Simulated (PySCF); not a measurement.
# C2H3B: core binding energies at several levels of theory

Aim: compute the core binding energies of C2H3B (`BC#C`) at several levels, and see how far they spread and what each costs.

Programs: PySCF 2.14.0, with density-fitted response routines of our own. Each step states its level of theory. These are calculated values for one molecule in the gas phase, unless marked as measured. Atoms count from 0, in the outputs and in this text.

## (1) The starting structure

6 atoms, charge 0, multiplicity 1; geometry from: GFN2-xTB. The atoms were then displaced at random by about 0.01 Å, so the start is not that level's minimum.

Bonds of the start (Å): B0–C1 1.48, C1–C2 1.19, B0–H3 1.18, B0–H4 1.16, C2–H5 1.07.

## (2) Optimising the geometry at PBE0-D3(BJ)/def2-SVP

Job settings and geometry (Å):

```
{"job": {"xc": "PBE0", "basis": "def2-SVP", "d3": "d3bj", "grid": 1, "shake": 0.01, "kind": "geom"}, "charge": 0, "multiplicity": 1}
B     -1.061780    -0.293640    -0.205270
C      0.340820     0.080820     0.060550
C      1.478010     0.368970     0.275080
H     -1.664100     0.377400    -0.971880
H     -1.567900    -1.189030     0.327060
H      2.499120     0.625470     0.469790
```

On the command line:

```console
$ OMP_NUM_THREADS=1 python probes_run.py task.json out
```

One launch serves the whole session: the jobs run in the order shown.

Output:

```text
step   0  E = -102.55714491  max force = 0.056330
step   1  E = -102.56101250  max force = 0.002518
step   2  E = -102.56103925  max force = 0.000911
step   3  E = -102.56103863  max force = 0.001825
step   4  E = -102.56105127  max force = 0.000617
step   5  E = -102.56105354  max force = 0.000244
optimisation converged
```

It took 3.5 s on 1 thread of Arm Neoverse V2, shared host; peak memory 0.29 GiB.

The steps of the relaxation:

```tsv
step	energy from step 0 (eV)	largest force component (eV/Å)
0	0.0000	2.8966
1	-0.1052	0.1295
2	-0.1060	0.0468
3	-0.1060	0.0938
4	-0.1063	0.0317
5	-0.1064	0.0125
```

Close pairs (by a distance rule), those that changed most:

```tsv
bond	before (Å)	after (Å)	change (Å)
B0–H4	1.158	1.207	+0.049
B0–C1	1.476	1.508	+0.032
C1–C2	1.193	1.221	+0.028
B0–H3	1.184	1.207	+0.023
C2–H5	1.071	1.076	+0.005
```

The end geometry stands in the next job.

```tsv
at the end point	value
point group (found at 0.08 Å tolerance)	C2v
rotational constants (GHz, main isotopes)	229.5, 8.891, 8.559
dipole moment (D)	1.05
```

## (3) X-ray photoelectron lines: SCAN, X2C

Job settings and geometry (Å):

```
{"job": {"kind": "xps"}, "charge": 0, "multiplicity": 1}
B     -0.991660    -0.203232    -0.192359
C      0.445506     0.150931     0.097846
C      1.608916     0.440931     0.328829
H     -1.626959     0.451033    -0.982898
H     -1.505250    -1.141912     0.365511
H      2.634210     0.693293     0.534876
```

Method: delta-SCF UKS SCAN, pcX-2 on the ionised atom, pcseg-1 elsewhere, spin-free X2C.

Output:

```text
ground state, core basis on atom 0 (B), 88 functions
  cycle   1  E = -102.70835749  |g| = 3.30e-01
  cycle   2  E = -102.66330284  |g| = 5.05e-01
  cycle   3  E = -102.72640463  |g| = 2.22e-01
  cycle   4  E = -102.74066414  |g| = 3.34e-02
  cycle   5  E = -102.74104823  |g| = 9.11e-03
  cycle   6  E = -102.74107655  |g| = 1.48e-03
  cycle   7  E = -102.74107589  |g| = 3.56e-04
  E(ground) = -102.74451190 Eh
hole in B 1s of atom 0
  cycle   1  E = -95.10674340  |g| = 1.15e+00
  cycle   2  E = -93.68057072  |g| = 1.78e+00
  cycle   3  E = -95.19885162  |g| = 6.69e-01
  cycle   4  E = -95.41641629  |g| = 3.87e-01
  cycle   5  E = -95.49423488  |g| = 1.87e-01
  cycle   6  E = -95.51379887  |g| = 2.83e-02
  cycle   7  E = -95.51471244  |g| = 2.23e-02
  cycle   8  E = -95.51543458  |g| = 1.76e-02
  cycle   9  E = -95.51605618  |g| = 1.90e-02
  cycle  10  E = -95.51650995  |g| = 1.51e-02
  cycle  11  E = -95.51680917  |g| = 9.17e-03
  cycle  12  E = -95.51683891  |g| = 4.31e-03
  cycle  13  E = -95.51685077  |g| = 4.03e-03
  cycle  14  E = -95.51688984  |g| = 1.56e-03
  cycle  15  E = -95.51689399  |g| = 5.93e-04
  cycle  16  E = -95.51689407  |g| = 1.57e-04
  E(ion) = -95.52030685 Eh   <S^2> = 1.0717   hole on atom = 1.000   binding energy = 196.581 eV
ground state, core basis on atom 1 (C), 88 functions
  cycle   1  E = -102.75363325  |g| = 5.95e-02
  cycle   2  E = -102.75258543  |g| = 6.47e-02
  cycle   3  E = -102.75273162  |g| = 6.05e-02
  cycle   4  E = -102.75377413  |g| = 9.17e-04
  cycle   5  E = -102.75377419  |g| = 1.84e-04
  E(ground) = -102.75640892 Eh
hole in C 1s of atom 1
  cycle   1  E = -91.50433267  |g| = 1.50e+00
  cycle   2  E = -90.62708109  |g| = 1.89e+00
  cycle   3  E = -91.68101305  |g| = 9.03e-01
  cycle   4  E = -92.00283892  |g| = 3.16e-01
  cycle   5  E = -92.06102985  |g| = 8.13e-02
  cycle   6  E = -92.06561212  |g| = 1.62e-02
  cycle   7  E = -92.06610036  |g| = 9.22e-03
  cycle   8  E = -92.06640003  |g| = 6.30e-03
  cycle   9  E = -92.06659264  |g| = 3.40e-03
  cycle  10  E = -92.06661410  |g| = 1.19e-03
  cycle  11  E = -92.06661719  |g| = 5.91e-04
  cycle  12  E = -92.06661795  |g| = 3.37e-04
  E(ion) = -92.06766298 Eh   <S^2> = 0.8612   hole on atom = 1.000   binding energy = 290.856 eV
ground state, core basis on atom 2 (C), 88 functions
  cycle   1  E = -102.75325264  |g| = 6.31e-02
  cycle   2  E = -102.75151080  |g| = 8.56e-02
  cycle   3  E = -102.75269421  |g| = 5.28e-02
  cycle   4  E = -102.75346876  |g| = 7.79e-03
  cycle   5  E = -102.75349016  |g| = 7.97e-04
  cycle   6  E = -102.75348970  |g| = 1.22e-04
  E(ground) = -102.75585454 Eh
hole in C 1s of atom 2
  cycle   1  E = -91.48150941  |g| = 1.50e+00
  cycle   2  E = -90.34862154  |g| = 1.96e+00
  cycle   3  E = -91.74978077  |g| = 7.67e-01
  cycle   4  E = -91.94582358  |g| = 4.50e-01
  cycle   5  E = -92.04488343  |g| = 1.17e-01
  cycle   6  E = -92.05481937  |g| = 2.00e-02
  cycle   7  E = -92.05553506  |g| = 1.20e-02
  cycle   8  E = -92.05594478  |g| = 8.32e-03
  cycle   9  E = -92.05621724  |g| = 5.03e-03
  cycle  10  E = -92.05626796  |g| = 1.52e-03
  cycle  11  E = -92.05627289  |g| = 6.60e-04
  cycle  12  E = -92.05627385  |g| = 3.92e-04
  E(ion) = -92.05773637 Eh   <S^2> = 0.8845   hole on atom = 1.000   binding energy = 291.111 eV
```

It took 5 s on 1 thread of Arm Neoverse V2, shared host; peak memory 0.3 GiB.

Binding energies by hole, beside the orbital energy of the ground state; the difference holds orbital relaxation and, for a density functional, its self-interaction error:

```tsv
hole	stands for	environment	ΔSCF (eV)	−ε (eV)	⟨S²⟩
B1s on B0	B0	boron bonded to C, 2 H	196.58 (doubtful)	180.8	1.072
C1s on C1	C1	alkyne carbon	290.86 (doubtful)	273.7	0.861
C1s on C2	C2	terminal alkyne carbon	291.11 (doubtful)	274.4	0.884
```

Doubtful: the ion did not converge, its hole moved, or its ⟨S²⟩ is well above 0.75.

## (4) Core holes by ΔSCF: B3LYP, X2C

The job, as its differences from that of step 3:

```diff
@@ -1,2 +1,2 @@
-{"job": {"kind": "xps"}, "charge": 0, "multiplicity": 1}
+{"job": {"kind": "xps", "xc": "B3LYP"}, "charge": 0, "multiplicity": 1}
 B     -0.991660    -0.203232    -0.192359
```

Level: delta-SCF UKS B3LYP, pcX-2 on the ionised atom, pcseg-1 elsewhere, spin-free X2C.

Output:

```text
ground state, core basis on atom 0 (B), 88 functions
  cycle   1  E = -102.79464212  |g| = 2.79e-01
  cycle   2  E = -102.77163168  |g| = 4.02e-01
  cycle   3  E = -102.81167645  |g| = 1.45e-01
  cycle   4  E = -102.81719119  |g| = 2.55e-02
  cycle   5  E = -102.81739465  |g| = 5.72e-03
  cycle   6  E = -102.81740624  |g| = 7.37e-04
  cycle   7  E = -102.81740629  |g| = 1.24e-04
  E(ground) = -102.81761783 Eh
hole in B 1s of atom 0
  cycle   1  E = -95.16924937  |g| = 1.15e+00
  cycle   2  E = -93.94855252  |g| = 1.70e+00
  cycle   3  E = -95.34302119  |g| = 5.92e-01
  cycle   4  E = -95.52563496  |g| = 2.97e-01
  cycle   5  E = -95.56758823  |g| = 1.46e-01
  cycle   6  E = -95.57863786  |g| = 1.96e-02
  cycle   7  E = -95.57906699  |g| = 7.92e-03
  cycle   8  E = -95.57932996  |g| = 4.76e-03
  cycle   9  E = -95.57958846  |g| = 3.76e-03
  cycle  10  E = -95.57960434  |g| = 1.26e-03
  cycle  11  E = -95.57960586  |g| = 5.02e-04
  cycle  12  E = -95.57960599  |g| = 1.42e-04
  E(ion) = -95.57981852 Eh   <S^2> = 0.8627   hole on atom = 1.000   binding energy = 196.951 eV
ground state, core basis on atom 1 (C), 88 functions
  cycle   1  E = -102.82764140  |g| = 4.46e-02
  cycle   2  E = -102.82738703  |g| = 3.67e-02
  cycle   3  E = -102.82740524  |g| = 3.54e-02
  cycle   4  E = -102.82772681  |g| = 5.36e-03
  cycle   5  E = -102.82773588  |g| = 3.90e-04
  E(ground) = -102.82785280 Eh
hole in C 1s of atom 1
  cycle   1  E = -91.58165630  |g| = 1.51e+00
  cycle   2  E = -90.78857589  |g| = 1.88e+00
  cycle   3  E = -91.88469215  |g| = 7.42e-01
  cycle   4  E = -92.09075107  |g| = 2.72e-01
  cycle   5  E = -92.13196897  |g| = 4.35e-02
  cycle   6  E = -92.13319903  |g| = 8.40e-03
  cycle   7  E = -92.13330740  |g| = 3.78e-03
  cycle   8  E = -92.13337221  |g| = 2.05e-03
  cycle   9  E = -92.13338840  |g| = 4.48e-04
  E(ion) = -92.13349244 Eh   <S^2> = 0.7845   hole on atom = 1.000   binding energy = 291.008 eV
ground state, core basis on atom 2 (C), 88 functions
  cycle   1  E = -102.82739489  |g| = 4.66e-02
  cycle   2  E = -102.82673248  |g| = 5.49e-02
  cycle   3  E = -102.82724871  |g| = 3.22e-02
  cycle   4  E = -102.82752468  |g| = 1.67e-03
  cycle   5  E = -102.82752601  |g| = 2.62e-04
  E(ground) = -102.82768148 Eh
hole in C 1s of atom 2
  cycle   1  E = -91.55859212  |g| = 1.51e+00
  cycle   2  E = -90.64117958  |g| = 1.92e+00
  cycle   3  E = -91.93024408  |g| = 6.39e-01
  cycle   4  E = -92.06491770  |g| = 3.32e-01
  cycle   5  E = -92.12036388  |g| = 5.02e-02
  cycle   6  E = -92.12202926  |g| = 9.21e-03
  cycle   7  E = -92.12217006  |g| = 4.50e-03
  cycle   8  E = -92.12224698  |g| = 2.47e-03
  cycle   9  E = -92.12227930  |g| = 7.19e-04
  cycle  10  E = -92.12228017  |g| = 8.23e-05
  E(ion) = -92.12245456 Eh   <S^2> = 0.7923   hole on atom = 1.000   binding energy = 291.304 eV
```

Wall time 4.1 s (1 thread of Arm Neoverse V2, shared host); peak memory 0.33 GiB.

The holes in one table. −ε is the ground-state orbital energy:

```tsv
hole	stands for	environment	ΔSCF (eV)	−ε (eV)	⟨S²⟩
B1s on B0	B0	boron bonded to C, 2 H	196.95 (doubtful)	184.4	0.863
C1s on C1	C1	alkyne carbon	291.01	277.1	0.784
C1s on C2	C2	terminal alkyne carbon	291.30	277.7	0.792
```

Doubtful: the ion did not converge, its hole moved, or its ⟨S²⟩ is well above 0.75.

## (5) Core-electron binding energies: PBE0, X2C

The job, as its differences from that of step 4:

```diff
@@ -1,2 +1,2 @@
-{"job": {"kind": "xps", "xc": "B3LYP"}, "charge": 0, "multiplicity": 1}
+{"job": {"kind": "xps", "xc": "PBE0"}, "charge": 0, "multiplicity": 1}
 B     -0.991660    -0.203232    -0.192359
```

Level: delta-SCF UKS PBE0, pcX-2 on the ionised atom, pcseg-1 elsewhere, spin-free X2C.

Output:

```text
ground state, core basis on atom 0 (B), 88 functions
  cycle   1  E = -102.64409891  |g| = 2.59e-01
  cycle   2  E = -102.62777008  |g| = 3.59e-01
  cycle   3  E = -102.65967888  |g| = 1.21e-01
  cycle   4  E = -102.66347027  |g| = 2.33e-02
  cycle   5  E = -102.66363985  |g| = 4.43e-03
  cycle   6  E = -102.66364679  |g| = 5.52e-04
  cycle   7  E = -102.66364714  |g| = 9.86e-05
  E(ground) = -102.66385870 Eh
hole in B 1s of atom 0
  cycle   1  E = -95.03998606  |g| = 1.15e+00
  cycle   2  E = -93.97368634  |g| = 1.61e+00
  cycle   3  E = -95.22596829  |g| = 5.76e-01
  cycle   4  E = -95.40916442  |g| = 2.61e-01
  cycle   5  E = -95.44022180  |g| = 1.29e-01
  cycle   6  E = -95.44905410  |g| = 1.86e-02
  cycle   7  E = -95.44968717  |g| = 1.16e-02
  cycle   8  E = -95.45033659  |g| = 8.74e-03
  cycle   9  E = -95.45096812  |g| = 8.32e-03
  cycle  10  E = -95.45102666  |g| = 2.08e-03
  cycle  11  E = -95.45102998  |g| = 8.11e-04
  cycle  12  E = -95.45103132  |g| = 2.12e-04
  E(ion) = -95.45123985 Eh   <S^2> = 0.9617   hole on atom = 1.000   binding energy = 196.265 eV
ground state, core basis on atom 1 (C), 88 functions
  cycle   1  E = -102.67472699  |g| = 5.92e-02
  cycle   2  E = -102.67464082  |g| = 2.45e-02
  cycle   3  E = -102.67443456  |g| = 3.73e-02
  cycle   4  E = -102.67478593  |g| = 4.94e-03
  cycle   5  E = -102.67479353  |g| = 1.70e-04
  E(ground) = -102.67491255 Eh
hole in C 1s of atom 1
  cycle   1  E = -91.44799804  |g| = 1.51e+00
  cycle   2  E = -90.80163248  |g| = 1.77e+00
  cycle   3  E = -91.78253488  |g| = 6.94e-01
  cycle   4  E = -91.96774641  |g| = 2.39e-01
  cycle   5  E = -91.99940801  |g| = 3.47e-02
  cycle   6  E = -92.00028249  |g| = 8.39e-03
  cycle   7  E = -92.00045522  |g| = 5.07e-03
  cycle   8  E = -92.00060215  |g| = 2.23e-03
  cycle   9  E = -92.00062441  |g| = 6.10e-04
  cycle  10  E = -92.00062447  |g| = 6.56e-05
  E(ion) = -92.00072986 Eh   <S^2> = 0.8054   hole on atom = 1.000   binding energy = 290.459 eV
ground state, core basis on atom 2 (C), 88 functions
  cycle   1  E = -102.67407990  |g| = 6.20e-02
  cycle   2  E = -102.67348625  |g| = 5.29e-02
  cycle   3  E = -102.67366272  |g| = 4.59e-02
  cycle   4  E = -102.67421950  |g| = 5.73e-04
  cycle   5  E = -102.67421894  |g| = 1.55e-04
  E(ground) = -102.67435843 Eh
hole in C 1s of atom 2
  cycle   1  E = -91.42562569  |g| = 1.51e+00
  cycle   2  E = -90.67392621  |g| = 1.81e+00
  cycle   3  E = -91.81248464  |g| = 6.17e-01
  cycle   4  E = -91.94852132  |g| = 2.82e-01
  cycle   5  E = -91.98859793  |g| = 4.00e-02
  cycle   6  E = -91.98975413  |g| = 9.54e-03
  cycle   7  E = -91.98996952  |g| = 5.87e-03
  cycle   8  E = -91.99014168  |g| = 3.12e-03
  cycle   9  E = -91.99019605  |g| = 8.97e-04
  cycle  10  E = -91.99019696  |g| = 1.37e-04
  E(ion) = -91.99035032 Eh   <S^2> = 0.8164   hole on atom = 1.000   binding energy = 290.727 eV
```

Wall time 3.9 s (1 thread of Arm Neoverse V2, shared host); peak memory 0.33 GiB.

Binding energies by hole, beside the orbital energy of the ground state; the difference holds orbital relaxation and, for a density functional, its self-interaction error:

```tsv
hole	stands for	environment	ΔSCF (eV)	−ε (eV)	⟨S²⟩
B1s on B0	B0	boron bonded to C, 2 H	196.27 (doubtful)	185.4	0.962
C1s on C1	C1	alkyne carbon	290.46	278.5	0.805
C1s on C2	C2	terminal alkyne carbon	290.73	279.1	0.816
```

Doubtful: the ion did not converge, its hole moved, or its ⟨S²⟩ is well above 0.75.

## (6) Core-electron binding energies: PBE, X2C

The job, as its differences from that of step 5:

```diff
@@ -1,2 +1,2 @@
-{"job": {"kind": "xps", "xc": "PBE0"}, "charge": 0, "multiplicity": 1}
+{"job": {"kind": "xps", "xc": "PBE"}, "charge": 0, "multiplicity": 1}
 B     -0.991660    -0.203232    -0.192359
```

With the program's defaults for keys left out, this is: delta-SCF UKS PBE, pcX-2 on the ionised atom, pcseg-1 elsewhere, spin-free X2C.

Output:

```text
ground state, core basis on atom 0 (B), 88 functions
  cycle   1  E = -102.61747915  |g| = 3.42e-01
  cycle   2  E = -102.54076397  |g| = 6.12e-01
  cycle   3  E = -102.62878495  |g| = 2.91e-01
  cycle   4  E = -102.65249510  |g| = 4.11e-02
  cycle   5  E = -102.65304889  |g| = 1.35e-02
  cycle   6  E = -102.65311610  |g| = 1.65e-03
  cycle   7  E = -102.65311708  |g| = 3.44e-04
  E(ground) = -102.65338639 Eh
hole in B 1s of atom 0
  cycle   1  E = -95.04201301  |g| = 1.16e+00
  cycle   2  E = -93.32359643  |g| = 1.93e+00
  cycle   3  E = -95.09766808  |g| = 7.24e-01
  cycle   4  E = -95.31569384  |g| = 4.66e-01
  cycle   5  E = -95.42485993  |g| = 2.42e-01
  cycle   6  E = -95.45473698  |g| = 4.72e-02
  cycle   7  E = -95.45644819  |g| = 1.68e-02
  cycle   8  E = -95.45673439  |g| = 5.09e-03
  cycle   9  E = -95.45679018  |g| = 5.33e-03
  cycle  10  E = -95.45682019  |g| = 1.29e-03
  cycle  11  E = -95.45682163  |g| = 9.06e-05
  E(ion) = -95.45708861 Eh   <S^2> = 0.8755   hole on atom = 1.000   binding energy = 195.821 eV
ground state, core basis on atom 1 (C), 88 functions
  cycle   1  E = -102.66350746  |g| = 7.46e-02
  cycle   2  E = -102.66259635  |g| = 6.27e-02
  cycle   3  E = -102.66110050  |g| = 9.63e-02
  cycle   4  E = -102.66358478  |g| = 1.30e-02
  cycle   5  E = -102.66363738  |g| = 1.00e-03
  cycle   6  E = -102.66363786  |g| = 2.05e-04
  E(ground) = -102.66379356 Eh
hole in C 1s of atom 1
  cycle   1  E = -91.44856245  |g| = 1.52e+00
  cycle   2  E = -90.23661787  |g| = 2.12e+00
  cycle   3  E = -91.54545597  |g| = 9.87e-01
  cycle   4  E = -91.90499290  |g| = 3.93e-01
  cycle   5  E = -91.99161297  |g| = 1.25e-01
  cycle   6  E = -92.00159889  |g| = 2.70e-02
  cycle   7  E = -92.00195807  |g| = 5.63e-03
  cycle   8  E = -92.00198449  |g| = 1.46e-03
  cycle   9  E = -92.00198972  |g| = 6.49e-04
  cycle  10  E = -92.00199109  |g| = 3.69e-04
  E(ion) = -92.00213184 Eh   <S^2> = 0.7814   hole on atom = 1.000   binding energy = 290.119 eV
ground state, core basis on atom 2 (C), 88 functions
  cycle   1  E = -102.66296239  |g| = 7.77e-02
  cycle   2  E = -102.66021181  |g| = 1.04e-01
  cycle   3  E = -102.66112745  |g| = 8.65e-02
  cycle   4  E = -102.66319569  |g| = 2.05e-03
  cycle   5  E = -102.66319770  |g| = 4.28e-04
  E(ground) = -102.66338896 Eh
hole in C 1s of atom 2
  cycle   1  E = -91.42795282  |g| = 1.52e+00
  cycle   2  E = -89.87144556  |g| = 2.19e+00
  cycle   3  E = -91.67021863  |g| = 7.78e-01
  cycle   4  E = -91.82321688  |g| = 5.61e-01
  cycle   5  E = -91.96686817  |g| = 1.95e-01
  cycle   6  E = -91.99247180  |g| = 1.68e-02
  cycle   7  E = -91.99269039  |g| = 5.41e-03
  cycle   8  E = -91.99272201  |g| = 1.92e-03
  cycle   9  E = -91.99273163  |g| = 8.35e-04
  cycle  10  E = -91.99273312  |g| = 2.02e-04
  E(ion) = -91.99294349 Eh   <S^2> = 0.7877   hole on atom = 1.000   binding energy = 290.358 eV
```

Wall time 2.8 s (1 thread of Arm Neoverse V2, shared host); peak memory 0.33 GiB.

Binding energies by hole, beside the orbital energy of the ground state; the difference holds orbital relaxation and, for a density functional, its self-interaction error:

```tsv
hole	stands for	environment	ΔSCF (eV)	−ε (eV)	⟨S²⟩
B1s on B0	B0	boron bonded to C, 2 H	195.82 (doubtful)	177.7	0.876
C1s on C1	C1	alkyne carbon	290.12	269.3	0.781
C1s on C2	C2	terminal alkyne carbon	290.36	269.8	0.788
```

Doubtful: the ion did not converge, its hole moved, or its ⟨S²⟩ is well above 0.75.

(Continued in part 2 of 2.)
